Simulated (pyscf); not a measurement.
Thermochemistry of product channels of O=MoH(Cl)(Cl)–Cl + H atom (H•) on the doublet surface, in kJ/mol, from ωB97M-D3(BJ)/def2-TZVP energies (ideal gas, 1 atm, RRHO with modes under 100 cm⁻¹ raised to 100, one conformer, R ln 2 for chiral ones without a mode under 150 cm⁻¹). Structures and frequencies: ωB97X-D3(BJ)/def2-SVP in PySCF.

```csv
products,ΔE,ΔH(298 K),ΔG(600 K),ΔG(900 K)
[O=Mo(Cl)(Cl)–Cl]• + hydrogen (H₂),-288.4,-282.6,-297.8,-304.8
[HO–MoH(Cl)(Cl)–Cl]•,-237.6,-216.4,-159.9,[?]
```

Question: Complete the blanks.

Answer: 
- [HO–MoH(Cl)(Cl)–Cl]•, ΔG(900 K): -130.8

These are energies of the channels, which say nothing of barriers. The structure of [O=Mo(Cl)(Cl)–Cl]• kept a small imaginary mode (28i cm⁻¹), counted here as a real one at 100 cm⁻¹, so it is not a confirmed minimum and the free energies of its channel are less certain. Open-shell species with a d-block atom are single-reference here; other states, and whether the spin sits on metal or ligand, were not checked. Elements past Kr carry the def2 core potentials, without spin-orbit coupling.
